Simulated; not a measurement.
Input file:

```yaml
crystal:
  periodic: [false, false, false]
  atoms:
    - {symbol: O, position_ang: [0.000000, 0.000000, 0.000000]}
    - {symbol: C, position_ang: [0.000000, 0.000000, 1.195530]}
basis:
  gaussian: {orbitals: def2-mTZVP}
total_charge: 1
magnetization: {spin_polarized: true, initial_magnetization: 1}
hamiltonian: {xc: hf}
output: {forces: true, orbitals: {seedname: orbitals}}
```

```sh
$ dft run in.yaml --threads 1 --pin off --events-out ev --progress --plain --max-ram 2393MiB
```

Task: Roughly how long does this take on 1 thread of Arm Neoverse V1, shared host, and how much host memory?

Result: 0.42 s wall and 0.13 GiB.

```
387 factors; integrals over basis functions are off by at most 7.2e-4 eV
mean field evaluation 1: about -3045.6284 eV, gradient 4.9e1 eV
mean field evaluation 2: about -3045.6337 eV, gradient 4.9e1 eV
mean field evaluation 4: about -3054.5778 eV, gradient 4.0e0 eV
mean field evaluation 8: about -3054.9593 eV, gradient 1.3e0 eV
mean field evaluation 16: about -3053.0623 eV, gradient 1.8e1 eV
mean field evaluation 32: about -3054.5588 eV, gradient 1.5e0 eV
mean field evaluation 64: about -3044.7828 eV, gradient 2.0e1 eV
mean field -3055.29674335 eV, -112.2800843635 hartree, gradient 6.1e-5 eV, S^2 1.260523; 3 other end points of the search recorded, 0 dependent functions left out
the calculation of the forces begins
reference -3055.29674335 eV, -112.2800843635 hartree; 7, 6 occupied and 36, 37 virtual orbitals, 387 factors
Total energy: -3055.29674335 eV, -112.2800843635 hartree
Atom 0 at     0.000000     0.000000     0.000000 Å, force    -0.000000     0.000000     9.068219 eV/Å
Atom 1 at     0.000000     0.000000     1.195530 Å, force     0.000000    -0.000000    -9.068219 eV/Å
Dipole moment:    -0.000000    -0.000000     0.604546 e Å
```

Forces (eV/Å):
```
O    0.000  0.000  9.068
C    0.000  0.000 -9.068
```
